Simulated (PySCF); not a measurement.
**One shape, several levels: SClO2F (sulfuryl chloride fluoride)**

We compute a comparison of 5 runs (B3LYP/6-31G*, TPSSh/6-311G**, BP86/def2-TZVP, MP2/pcseg-1) of SClO2F (sulfuryl chloride fluoride). The job is set up through a Python script.

The results are computed with PySCF 2.14.0.

**1. The system as given**

The species is SClO2F (5 atoms), meant as a singlet with charge 0. SMILES: `O=S(=O)(F)Cl`. The shape is that of a PBE0-D4/def2-TZVP optimisation.

Bond lengths: O1–S2 1.410 Å, S2–O3 1.410 Å, S2–F4 1.551 Å, S2–Cl5 1.994 Å. Angles: O1–S2–O3 123.8°, O1–S2–F4 107.1°, O1–S2–Cl5 108.9°, O3–S2–F4 107.1°, O3–S2–Cl5 108.9°, F4–S2–Cl5 97.8°.

**2. Energy and gradient at B3LYP/6-31G(d) (spherical functions) (run 1)**

input.xyz reads:

```xyz
5
ClFO2S
O     -0.123540    -0.162690     1.503010
S      0.100210    -0.145140     0.111160
O      1.158000    -0.828940    -0.522160
F     -1.214690    -0.608760    -0.568390
Cl     0.080010     1.745540    -0.523620
```

job.py reads:

```python
# O=S(=O)(F)Cl
import pyscf.grad
from pyscf import gto, dft

mol = gto.M(
    atom='input.xyz',
    max_memory=1860,
    basis='6-31g*',
    verbose=4,
)

ks = dft.RKS(mol)
ks.xc = 'b3lyp'
ks.grids.level = 5
ks.conv_tol = 1e-10
ks.kernel()
if not ks.converged:
    ks = ks.newton().run(ks.mo_coeff, ks.mo_occ)

etot = ks.e_tot
print(f'total energy: {etot:.8f} hartree')
grad = ks.Gradients().kernel()
dip = ks.dip_moment()
pop, q = ks.mulliken_pop()
```

The run is started by

```sh
$ OMP_NUM_THREADS=1 python job.py
```

Log:

```text
PySCF version 2.14.0

[INPUT] num. atoms = 5
[INPUT] num. electrons = 58
[INPUT] charge = 0
[INPUT] spin (= nelec alpha-beta = 2S) = 0
[INPUT] symmetry False subgroup None
[INPUT] Mole.unit = angstrom
[INPUT] Symbol           X                Y                Z      unit          X                Y                Z       unit  Magmom
[INPUT]  1 O     -0.123540000000  -0.162690000000   1.503010000000 AA   -0.233456765429  -0.307439543205   2.840277262483 Bohr   0.0
[INPUT]  2 S      0.100210000000  -0.145140000000   0.111160000000 AA    0.189369454943  -0.274274849719   0.210061956007 Bohr   0.0
[INPUT]  3 O      1.158000000000  -0.828940000000  -0.522160000000 AA    2.188302852246  -1.566469573697  -0.986739393203 Bohr   0.0
[INPUT]  4 F     -1.214690000000  -0.608760000000  -0.568390000000 AA   -2.295431426248  -1.150389675590  -1.074101431942 Bohr   0.0
[INPUT]  5 Cl     0.080010000000   1.745540000000  -0.523620000000 AA    0.151196987226   3.298592539473  -0.989498393345 Bohr   0.0

[... 64 lines left out ...]
converged SCF energy = -1108.57456874979
total energy: -1108.57456875 hartree
[... 12 lines left out ...]
Dipole moment(X, Y, Z, Debye): -0.68592,  0.96511, -0.75163
[... 45 lines left out ...]
pop of  2 O 3dxz          0.00760
pop of  2 O 3dx2-y2       0.00913
pop of  3 F 1s            1.99735
pop of  3 F 2s            0.94528
pop of  3 F 3s            1.02566
pop of  3 F 2px           1.01376
pop of  3 F 2py           1.14775
pop of  3 F 2pz           1.13822
pop of  3 F 3px           0.58905
pop of  3 F 3py           0.71192
pop of  3 F 3pz           0.68963
pop of  3 F 3dxy          0.00455
pop of  3 F 3dyz          0.00163
pop of  3 F 3dz^2         0.00264
pop of  3 F 3dxz          0.00530
pop of  3 F 3dx2-y2       0.00463
pop of  4 Cl 1s           1.99969
pop of  4 Cl 2s           1.99715
pop of  4 Cl 3s           1.43984
pop of  4 Cl 4s           0.52648
pop of  4 Cl 2px          1.99237
pop of  4 Cl 2py          1.98859
pop of  4 Cl 2pz          1.99202
pop of  4 Cl 3px          1.33178
pop of  4 Cl 3py          0.98953
pop of  4 Cl 3pz          1.30118
pop of  4 Cl 4px          0.60748
pop of  4 Cl 4py          0.32003
pop of  4 Cl 4pz          0.57235
pop of  4 Cl 3dxy         0.00372
pop of  4 Cl 3dyz         0.00783
pop of  4 Cl 3dz^2        0.00363
pop of  4 Cl 3dxz         0.00045
pop of  4 Cl 3dx2-y2      0.01185
 ** Mulliken atomic charges  **
charge of    0O =     -0.41207
charge of    1S =      1.18748
charge of    2O =     -0.41206
charge of    3F =     -0.27737
charge of    4Cl =     -0.08597
```

It took 53 s on 1 thread of Intel Xeon at 2.50GHz (Skylake/Cascade Lake), shared host; peak memory 0.76 GiB.

**3. Energy and forces at B3LYP/6-31G(d) (Cartesian functions) (run 2)**

job.py reads:

```python
from pyscf import gto, dft

molecule = gto.M(
    atom='''
O     -0.233457    -0.307440     2.840277
S      0.189369    -0.274275     0.210062
O      2.188303    -1.566470    -0.986739
F     -2.295431    -1.150390    -1.074101
Cl     0.151197     3.298593    -0.989498
''',
    unit='bohr',
    basis='6-31g*',
    max_memory=1860,
    cart=True,
    verbose=4,
    spin=0,
    charge=0,
)

myscf = dft.RKS(molecule, xc='b3lyp')
myscf.conv_tol = 1e-10
myscf.grids.level = 5
myscf.kernel()
if not myscf.converged:
    myscf = myscf.newton().run(myscf.mo_coeff, myscf.mo_occ)

e_final = myscf.e_tot
print('Final energy', e_final)
grad = myscf.nuc_grad_method().kernel()
myscf.analyze()
```

The run is started by

```sh
$ OMP_NUM_THREADS=1 python job.py
```

Log:

```text
PySCF version 2.14.0

[INPUT] num. atoms = 5
[INPUT] num. electrons = 58
[INPUT] charge = 0
[INPUT] spin (= nelec alpha-beta = 2S) = 0
[INPUT] symmetry False subgroup None
[INPUT] Mole.unit = bohr
[INPUT] Cartesian GTO integrals (6d 10f)
[INPUT] Symbol           X                Y                Z      unit          X                Y                Z       unit  Magmom
[INPUT]  1 O     -0.123540124130  -0.162690241725   1.503009861100 AA   -0.233457000000  -0.307440000000   2.840277000000 Bohr   0.0
[INPUT]  2 S      0.100209759255  -0.145140079525   0.111160023280 AA    0.189369000000  -0.274275000000   0.210062000000 Bohr   0.0
[INPUT]  3 O      1.158000078188  -0.828940225590  -0.522159791926 AA    2.188303000000  -1.566470000000  -0.986739000000 Bohr   0.0
[INPUT]  4 F     -1.214689774439  -0.608760171670  -0.568389771426 AA   -2.295431000000  -1.150390000000  -1.074101000000 Bohr   0.0
[INPUT]  5 Cl     0.080010006759   1.745540243700  -0.523619791851 AA    0.151197000000   3.298593000000  -0.989498000000 Bohr   0.0

[... 79 lines left out ...]
Total Energy =                       -1108.584531660353150
[... 9 lines left out ...]
MO #3   energy= -24.7904198751742  occ= 2
[... 7 lines left out ...]
MO #11  energy= -6.19869006762562  occ= 2
[... 7 lines left out ...]
MO #19  energy= -0.611069219287639 occ= 2
[... 7 lines left out ...]
MO #27  energy= -0.374599098661282 occ= 2
[... 7 lines left out ...]
MO #35  energy= 0.286642400649596  occ= 0
[... 7 lines left out ...]
MO #43  energy= 0.583079052972246  occ= 0
[... 7 lines left out ...]
MO #51  energy= 0.924955928879808  occ= 0
[... 7 lines left out ...]
MO #59  energy= 1.23886610408577   occ= 0
[... 7 lines left out ...]
MO #67  energy= 1.76022050305836   occ= 0
[... 7 lines left out ...]
MO #75  energy= 2.27288645713897   occ= 0
[... 7 lines left out ...]
MO #83  energy= 4.40172683372509   occ= 0
[... 52 lines left out ...]
pop of  3  F 2s           1.89755
pop of  3  F 3s           0.00651
pop of  3  F 2px          1.70104
pop of  3  F 2py          1.89901
pop of  3  F 2pz          1.87576
pop of  3  F 3px          0.00157
pop of  3  F 3py          0.00196
pop of  3  F 3pz          0.00187
pop of  3  F 3dxx         0.00365
pop of  3  F 3dxy         0.00421
pop of  3  F 3dxz         0.00547
pop of  3  F 3dyy         0.00133
pop of  3  F 3dyz         0.00149
pop of  3  F 3dzz         0.00148
pop of  4 Cl 1s           1.99999
pop of  4 Cl 2s           1.99969
pop of  4 Cl 3s           1.92052
pop of  4 Cl 4s           0.00478
pop of  4 Cl 2px          1.99996
pop of  4 Cl 2py          1.99991
pop of  4 Cl 2pz          1.99995
pop of  4 Cl 3px          1.94652
pop of  4 Cl 3py          1.35806
pop of  4 Cl 3pz          1.88842
pop of  4 Cl 4px          0.00212
pop of  4 Cl 4py          0.00798
pop of  4 Cl 4pz          0.00292
pop of  4 Cl 3dxx         0.00197
pop of  4 Cl 3dxy         0.00237
pop of  4 Cl 3dxz         0.00030
pop of  4 Cl 3dyy         0.00573
pop of  4 Cl 3dyz         0.00492
pop of  4 Cl 3dzz         0.00154
 ** Mulliken atomic charges  **
charge of    0O =     -0.70445
charge of    1S =      1.96031
charge of    2O =     -0.70535
charge of    3F =     -0.40288
charge of    4Cl =     -0.14764
Dipole moment(X, Y, Z, Debye): -0.68604,  0.97093, -0.75362
```

Run time: 51 s. Hardware: 1 thread of Intel Xeon at 2.50GHz (Skylake/Cascade Lake), shared host; peak memory 0.81 GiB.

**4. Energy and gradient at TPSSh/6-311G(d,p) (run 3)**

input.py reads:

```python
from pyscf import gto, dft

molecule = gto.M(
    atom='''
O     -0.123540    -0.162690     1.503010
S      0.100210    -0.145140     0.111160
O      1.158000    -0.828940    -0.522160
F     -1.214690    -0.608760    -0.568390
Cl     0.080010     1.745540    -0.523620
''',
    verbose=4,
    max_memory=1860,
    basis='6-311g**',
    spin=0,
)

calc0 = dft.RKS(molecule)
calc0.xc = 'tpssh'
calc0.conv_tol = 1e-10
calc0.grids.level = 5
calc0.kernel()
if not calc0.converged:
    calc0 = calc0.newton().run(calc0.mo_coeff, calc0.mo_occ)

energy = calc0.e_tot
print('Final energy', energy)
grad = calc0.nuc_grad_method().kernel()
calc0.analyze()
```

The run is started by

```sh
$ OMP_NUM_THREADS=1 python input.py
```

Log:

```text
PySCF version 2.14.0

[INPUT] num. atoms = 5
[INPUT] num. electrons = 58
[INPUT] charge = 0
[INPUT] spin (= nelec alpha-beta = 2S) = 0
[INPUT] symmetry False subgroup None
[INPUT] Mole.unit = angstrom
[INPUT] Symbol           X                Y                Z      unit          X                Y                Z       unit  Magmom
[INPUT]  1 O     -0.123540000000  -0.162690000000   1.503010000000 AA   -0.233456765429  -0.307439543205   2.840277262483 Bohr   0.0
[INPUT]  2 S      0.100210000000  -0.145140000000   0.111160000000 AA    0.189369454943  -0.274274849719   0.210061956007 Bohr   0.0
[INPUT]  3 O      1.158000000000  -0.828940000000  -0.522160000000 AA    2.188302852246  -1.566469573697  -0.986739393203 Bohr   0.0
[INPUT]  4 F     -1.214690000000  -0.608760000000  -0.568390000000 AA   -2.295431426248  -1.150389675590  -1.074101431942 Bohr   0.0
[INPUT]  5 Cl     0.080010000000   1.745540000000  -0.523620000000 AA    0.151196987226   3.298592539473  -0.989498393345 Bohr   0.0

[... 79 lines left out ...]
Nuclear Repulsion Energy =             344.673643989693801
[... 11 lines left out ...]
MO #6   energy= -9.45161656356217  occ= 2
[... 9 lines left out ...]
MO #16  energy= -1.07858830564119  occ= 2
[... 9 lines left out ...]
MO #26  energy= -0.396364790486234 occ= 2
[... 9 lines left out ...]
MO #36  energy= 0.215884591696384  occ= 0
[... 9 lines left out ...]
MO #46  energy= 0.747904613537357  occ= 0
[... 9 lines left out ...]
MO #56  energy= 1.04262974095281   occ= 0
[... 9 lines left out ...]
MO #66  energy= 1.74195247273703   occ= 0
[... 9 lines left out ...]
MO #76  energy= 2.92843416001565   occ= 0
[... 9 lines left out ...]
MO #86  energy= 4.76289100865251   occ= 0
[... 9 lines left out ...]
MO #96  energy= 17.0538430265637   occ= 0
[... 9 lines left out ...]
MO #106 energy= 215.766716906598   occ= 0
[... 75 lines left out ...]
pop of  3 F 4py           0.00034
pop of  3 F 4pz           0.00033
pop of  3 F 3dxy          0.00113
pop of  3 F 3dyz          0.00037
pop of  3 F 3dz^2         0.00059
pop of  3 F 3dxz          0.00159
pop of  3 F 3dx2-y2       0.00128
pop of  4 Cl 1s           1.99992
pop of  4 Cl 2s           1.99971
pop of  4 Cl 3s           1.92289
pop of  4 Cl 4s           0.00378
pop of  4 Cl 5s           0.00026
pop of  4 Cl 6s           0.00044
pop of  4 Cl 2px          1.99995
pop of  4 Cl 2py          1.99990
pop of  4 Cl 2pz          1.99994
pop of  4 Cl 3px          1.94298
pop of  4 Cl 3py          1.35933
pop of  4 Cl 3pz          1.88597
pop of  4 Cl 4px          0.00243
pop of  4 Cl 4py          0.00773
pop of  4 Cl 4pz          0.00322
pop of  4 Cl 5px          0.00012
pop of  4 Cl 5py          0.00067
pop of  4 Cl 5pz          0.00020
pop of  4 Cl 6px          0.00018
pop of  4 Cl 6py          0.00051
pop of  4 Cl 6pz          0.00024
pop of  4 Cl 3dxy         0.00250
pop of  4 Cl 3dyz         0.00469
pop of  4 Cl 3dz^2        0.00222
pop of  4 Cl 3dxz         0.00032
pop of  4 Cl 3dx2-y2      0.00672
 ** Mulliken atomic charges  **
charge of    0O =     -0.68401
charge of    1S =      1.91260
charge of    2O =     -0.68400
charge of    3F =     -0.39779
charge of    4Cl =     -0.14680
Dipole moment(X, Y, Z, Debye): -0.53358,  1.05979, -0.68637
```

It took 73 s on 1 thread of Intel Xeon at 2.50GHz (Skylake/Cascade Lake), shared host; peak memory 1.1 GiB.

Run 4 isn't shown in full; the table further down has it.

**5. Energy and forces at MP2/pcseg-1 (run 5)**

mol.xyz reads:

```xyz
5

O     -0.123540    -0.162690     1.503010
S      0.100210    -0.145140     0.111160
O      1.158000    -0.828940    -0.522160
F     -1.214690    -0.608760    -0.568390
Cl     0.080010     1.745540    -0.523620
```

input.py reads:

```python
# O=S(=O)(F)Cl
from pyscf import gto, mp

mol = gto.Mole()
mol.atom = 'mol.xyz'
mol.spin = 0
mol.max_memory = 1860
mol.verbose = 3
mol.basis = 'pcseg-1'
mol.build()

myscf = mol.RHF()
myscf.conv_tol = 1e-10
myscf.kernel()
if not myscf.converged:
    myscf = myscf.newton().run(myscf.mo_coeff, myscf.mo_occ)

pt = mp.MP2(myscf, frozen=13).run()
energy = pt.e_tot
print('Final energy', energy)
grad = pt.nuc_grad_method().kernel()
dip = myscf.dip_moment()
pop, q = myscf.mulliken_pop()
```

The run is started by

```sh
$ OMP_NUM_THREADS=1 python input.py
```

Log:

```text
converged SCF energy = -1105.93861245867
E(RMP2) = -1106.77359184995  E_corr = -0.834979391286792
E(SCS-RMP2) = -1106.73410091387  E_corr = -0.795488455206274
Final energy -1106.7735918499536
--------------- RMP2 gradients ---------------
         x                y                z
0 O     0.0096600951    -0.0018514105    -0.0513280413
1 S    -0.0148869745    -0.0183781277    -0.0033895695
2 O    -0.0390470396     0.0234715354     0.0256333156
3 F     0.0435515208     0.0135957473     0.0230873027
4 Cl     0.0007223982    -0.0168377445     0.0059969924
----------------------------------------------
Dipole moment(X, Y, Z, Debye): -0.65692,  1.56242, -0.92978
 ** Mulliken pop  **
pop of  0 O 1s            1.99654
pop of  0 O 2s            0.91806
pop of  0 O 3s            0.92747
pop of  0 O 2px           1.02532
pop of  0 O 2py           1.02103
pop of  0 O 2pz           0.83629
pop of  0 O 3px           0.68637
pop of  0 O 3py           0.69176
pop of  0 O 3pz           0.36572
pop of  0 O 3dxy          0.00026
pop of  0 O 3dyz          0.00891
pop of  0 O 3dz^2         0.01265
pop of  0 O 3dxz          0.00879
pop of  0 O 3dx2-y2       0.00030
pop of  1 S 1s            1.99985
pop of  1 S 2s            2.00201
pop of  1 S 3s            1.10267
pop of  1 S 4s           -0.03094
pop of  1 S 2px           1.99967
pop of  1 S 2py           1.99886
pop of  1 S 2pz           2.00053
pop of  1 S 3px           0.77172
pop of  1 S 3py           0.84708
pop of  1 S 3pz           0.86521
pop of  1 S 4px           0.03440
pop of  1 S 4py           0.02565
pop of  1 S 4pz           0.02352
pop of  1 S 3dxy          0.11547
pop of  1 S 3dyz          0.17549
pop of  1 S 3dz^2         0.20309
pop of  1 S 3dxz          0.22214
pop of  1 S 3dx2-y2       0.17242
pop of  2 O 1s            1.99654
pop of  2 O 2s            0.91806
pop of  2 O 3s            0.92747
pop of  2 O 2px           0.91427
pop of  2 O 2py           0.96632
pop of  2 O 2pz           1.00206
pop of  2 O 3px           0.50411
pop of  2 O 3py           0.61004
pop of  2 O 3pz           0.62969
pop of  2 O 3dxy          0.00769
pop of  2 O 3dyz          0.00433
pop of  2 O 3dz^2         0.00439
pop of  2 O 3dxz          0.00718
pop of  2 O 3dx2-y2       0.00732
pop of  3 F 1s            1.99655
pop of  3 F 2s            0.95647
pop of  3 F 3s            0.99920
pop of  3 F 2px           1.03932
pop of  3 F 2py           1.19292
pop of  3 F 2pz           1.18235
pop of  3 F 3px           0.58156
pop of  3 F 3py           0.70242
pop of  3 F 3pz           0.67962
pop of  3 F 3dxy          0.00330
pop of  3 F 3dyz          0.00106
pop of  3 F 3dz^2         0.00149
pop of  3 F 3dxz          0.00437
pop of  3 F 3dx2-y2       0.00349
pop of  4 Cl 1s           1.99987
pop of  4 Cl 2s           1.99966
pop of  4 Cl 3s           1.22693
pop of  4 Cl 4s           0.75388
pop of  4 Cl 2px          1.99872
pop of  4 Cl 2py          1.99670
pop of  4 Cl 2pz          1.99853
pop of  4 Cl 3px          1.41551
pop of  4 Cl 3py          0.99063
pop of  4 Cl 3pz          1.37600
pop of  4 Cl 4px          0.54196
pop of  4 Cl 4py          0.27761
pop of  4 Cl 4pz          0.51123
pop of  4 Cl 3dxy         0.00398
pop of  4 Cl 3dyz         0.01129
pop of  4 Cl 3dz^2        0.00541
pop of  4 Cl 3dxz         0.00056
pop of  4 Cl 3dx2-y2      0.01964
 ** Mulliken atomic charges  **
charge of    0O =     -0.49948
charge of    1S =      1.47118
charge of    2O =     -0.49948
charge of    3F =     -0.34410
charge of    4Cl =     -0.12812
```

Run time: 20 s. Hardware: 1 thread of Intel Xeon at 2.50GHz (Skylake/Cascade Lake), shared host; peak memory 0.43 GiB.

**6. Overview of the runs**

```
run                               level  Cartesian functions  integration grid   energy (Eh)  dipole moment (D) of the reference  HOMO energy (eV)  LUMO energy (eV)  wall time
  1  B3LYP/6-31G* (spherical functions)                   no                 5  -1108.574569                                1.40             -9.58             -2.24       53 s
  2  B3LYP/6-31G* (Cartesian functions)                  yes                 5  -1108.584532                                1.41             -9.59             -2.24       51 s
  3                      TPSSh/6-311G**                   no                 5  -1108.710816                                1.37             -9.28             -2.76       73 s
  4                      BP86/def2-TZVP                   no                 5  -1108.902060                                1.52             -8.51             -3.07    2.8 min
  5                         MP2/pcseg-1                   no                 –  -1106.773592                                1.93            -14.10              1.93       20 s
```

**7. Summary of results**

| quantity | value |
| --- | --- |
| run 5: total energy | -1106.77359 Eh |
| run 5: dipole moment (Hartree–Fock density) | 1.93 D |
| run 5: HOMO energy (Hartree–Fock orbitals) | -14.10 eV |
| run 5: LUMO energy (Hartree–Fock orbitals) | 1.93 eV |
| run 5: HOMO–LUMO gap (Hartree–Fock orbitals) | 16.03 eV |
| run 5: correlation energy (13 core orbitals frozen) | -835.0 mEh |
| run 5: largest force on an atom | 2.688 eV/Å |

In words: Over runs 1, 2, 3, 4 the dipole moment (its size) runs from 1.37 D (TPSSh/6-311G**) to 1.52 D (BP86/def2-TZVP). The two ends differ in method and basis. Over runs 1, 2, 3, 4 the HOMO–LUMO gap runs from 5.44 eV (BP86/def2-TZVP) to 7.35 eV (B3LYP/6-31G*). Totals of different functionals can't be ranked against each other. All runs together took 6.1 min, the longest 2.8 min.
